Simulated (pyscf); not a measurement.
This saddle point was located with ωB97X-D3(BJ)/def2-SVP in PySCF.

```xyz
6

Cl    -0.5831     0.9871     1.6757
Hf    -1.7516    -0.1652     0.0240
Cl    -1.0169    -2.2599    -0.6794
Cl    -3.6576     0.7777    -0.9246
H     -2.8480    -1.0057     1.3854
H     -0.6565     0.6786    -1.3388
```
Charge 0, spin multiplicity 2.

Surface: doublet, charge 0. Lowest wavenumbers (cm⁻¹): 148i, 80, 80, 160, 162.

Task: Which two sides does it connect, and which bonds change?

Result: Cl–HfH(Cl)–Cl + H atom (H•) ⇌ Cl–HfH(Cl)–Cl + H atom (H•), a substitution at Hf read from left to right: H–Hf broken and H–Hf formed. At ωB97M-D3(BJ)/def2-TZVP it lies +17.9 kJ/mol from the left side and +17.9 kJ/mol from the right (each side as separated species at their lowest minima found). This is the saddle that the search found; another between the same sides may lie lower. The angle at the attacked Hf is 180°. Open-shell species with a d-block atom are single-reference here; other states, and whether the spin sits on metal or ligand, were not checked. Elements past Kr carry the def2 core potentials, without spin-orbit coupling.
